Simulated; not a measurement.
A nudged elastic band was laid between two geometries of CH₅AlO (8 atoms, charge 0, multiplicity 1).

The calculation used RKS BLYP-D4/STO-3G.

```
movable images  : 7
climbing image  : yes
spring          : 5.0 eV/Å²
optimiser       : quadratic models (default)
start path      : through a guess of the saddle point
force threshold : 0.05 eV/Å
iteration limit : 60
end points      : relaxed
```

First end point:

```xyz
8
Properties=species:S:1:pos:R:3
Al -1.170 0.103 0.953
O 0.383 0.667 0.493
C 0.950 -0.009 -0.691
H -1.801 -1.026 0.170
H -1.751 0.816 2.147
H 0.356 -0.881 -1.074
H 1.054 0.716 -1.541
H 1.979 -0.387 -0.456
```

Last end point:

```xyz
8
Properties=species:S:1:pos:R:3
Al -1.990 0.212 1.222
O 0.899 -0.704 0.557
C 0.981 -0.199 -0.825
H -0.160 -0.504 0.783
H -2.817 1.380 1.916
H 0.294 -0.724 -1.547
H 0.766 0.903 -0.925
H 2.026 -0.364 -1.181
```

**Question.** Which bonds break or form, and what moves?

**Answer.** Bonds broken: Al1–O2, Al1–H4. Bonds formed: O2–H4. CH5AlO becomes AlH + CH4O.

**Question.** What energy profile does the band end with?

**Answer.** The run converged. The highest image is number 6 of 0 to 8, 4.02 eV above the first end and 0.07 eV above the last; the last end lies 3.95 eV above the first. Neighbouring images differ by up to 1.9 eV, so the band resolves the path poorly. A vibrational analysis at the climbing image gives one clearly imaginary mode, 168i cm⁻¹: a first-order saddle point. The orbitals stay closed-shell, which can raise the energy where a bond breaks towards radicals; this wasn't checked here. Limits of this set-up: minimal basis.

```csv
image,path coordinate (Å),energy (eV),Al1–O2 (Å),Al1–H4 (Å),O2–H4 (Å)
0,0.00,0.00,1.72,1.51,2.78
1,1.55,0.02,1.72,1.51,2.81
2,3.11,0.46,1.69,1.51,2.74
3,4.66,1.81,1.68,1.54,1.86
4,6.21,3.70,1.99,2.61,1.04
5,7.77,3.74,2.05,2.43,1.05
6,9.34,4.02,2.71,1.93,1.11
7,10.35,3.97,3.01,1.98,1.10
8,11.36,3.95,3.10,2.01,1.10
```

**Question.** What is the geometry of the highest image?

**Answer.** 
```xyz
8
Properties=species:S:1:pos:R:3
Al -1.938 0.300 0.972
O 0.433 -0.929 0.483
C 0.843 -0.131 -0.700
H -0.660 -0.997 0.323
H -1.595 1.482 1.975
H 0.869 -0.732 -1.650
H 0.176 0.754 -0.892
H 1.872 0.253 -0.510
```

The band took 28 iterations and about 4 core-minutes.

Run time: 4.3 min on 1 thread of AMD EPYC (Zen 3) (shared host), peak memory 0.097 GiB.
